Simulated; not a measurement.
Input file for the program: R-wB97M-V/def2-TZVPP on C2H6 (SMILES CC), a point of a torsion scan.

Input:
```yaml
crystal:
  periodic: [false, false, false]
  atoms:
    - {symbol: C, position_ang: [-0.76110912, 0.07930340, -0.01208773]}
    - {symbol: C, position_ang: [0.76499320, -0.03677039, 0.00559472]}
    - {symbol: H, position_ang: [-1.19266567, -0.55682018, -0.78086539]}
    - {symbol: H, position_ang: [-1.07823046, 1.10275237, -0.19022739]}
    - {symbol: H, position_ang: [-1.18248401, -0.23981081, 0.93879722]}
    - {symbol: H, position_ang: [1.22876600, 0.83938366, -0.44064405]}
    - {symbol: H, position_ang: [1.10121353, -0.91893266, -0.53160475]}
    - {symbol: H, position_ang: [1.13395142, -0.10700447, 1.02662856]}
basis:
  gaussian:
    orbitals: def2-TZVPP
hamiltonian:
  xc: {name: wB97M-V}
scf: {lower_state_search: off}
```

Output:

```
Functional definition: wB97M-V
[...]
these checks for a lower state are left out or cut short: stability, starts, cluster_reference, orbital_swaps, neighbouring_geometries, increment
integrals: 0.05 GiB planned
714 factors; their error is unknown
integrals: 0.08 GiB planned
204 factors; integrals over basis functions are off by at most 1.0e-5 eV
mean field: 0.59 GiB planned
mean field evaluation 1: about -2167.6676 eV, gradient 4.0e1 eV
mean field evaluation 2: about -2169.2258 eV, gradient 3.0e1 eV
mean field evaluation 4: about -2171.2350 eV, gradient 2.6e-1 eV
mean field evaluation 8: about -2171.2251 eV, gradient 5.5e-2 eV
mean field -2171.22508521 eV, -79.7910501721 hartree, gradient 5.4e-6 eV, S^2 0.000000; 0 other end points of the search recorded, 0 dependent functions left out
reference -2171.22512454 eV, -79.7910516177 hartree; 9, 9 occupied and 137, 137 virtual orbitals, 714 factors
Total energy: -2171.22512454 eV, -79.7910516177 hartree
Checks for a lower state left out: stability, starts, cluster_reference, orbital_swaps, neighbouring_geometries, increment
```

The run converged.

Cost: roughly 8 core-seconds.
